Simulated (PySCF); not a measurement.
Results of a calculation; reference values are marked as such.
A vibrational averaging run on CH6SSi, SMILES CS[SiH3]. A sound run at PBE0/pcSseg-1 gave B0 = 14039, 4153, 3398 MHz, harmonic ZPE 14084 cm⁻¹, lowest mode 122 cm⁻¹ and averaged shieldings 165.62, 702.35, 395.02, 28.73, 28.94, 28.93, 26.47, 26.41, 26.46 ppm.

Input of the run in question:

```
{"job": {"xc": "PBE0", "basis": "STO-3G", "grid": 2, "temperatures": [100, 400], "j": false, "kind": "iso"}, "charge": 0, "multiplicity": 1}
C     -1.471876    -0.160595    -0.206429
S     -0.049104    -1.237046    -0.535036
Si     1.466414     0.082425     0.147671
H     -2.381954    -0.693427    -0.509269
H     -1.574216     0.093056     0.858877
H     -1.432273     0.779635    -0.775715
H      1.472922     1.317305    -0.605552
H      2.738035    -0.578381    -0.017653
H      1.286298     0.421002     1.542387
```

Command: OMP_NUM_THREADS=1 python ens_run.py task.json out

Output:

```
parent
  Be/MHz 13787.749 4367.855 3517.499
  B0/MHz 13810.55 4327.77 3490.167
  ZPE/cm-1 16151.1
  <sigma>(0 K)/ppm 210.151 872.611 577.514 31.479 31.766 31.760 31.367 31.200 31.368
2H at atom 3
  Be/MHz 13663.625 4123.573 3349.92
  B0/MHz 13686.467 4086.925 3325.224
  ZPE/cm-1 15372.8
  <sigma>(0 K)/ppm 210.361 873.237 577.527 31.571 31.782 31.775 31.369 31.202 31.370
```

What is doubtful here, and how much did it matter?

The setting at fault: minimal basis set. The isotope effects on the shieldings at 0 K read 210, 626, 13, 92, 16, 15, 2, 2, 2 ppb against 320, 779, 67, 138, 23, 18, 1, 2, 0 ppb in the sound run, and B0 − Be of the smallest constant -27.3 against -22.6 MHz.

Cost: the calculation behind this (9 atoms in its input) took 3.4 min (wall time) on one thread of AMD EPYC 7R13, with a peak memory of 0.52 GiB. The host was shared with other jobs, which can slow a run.
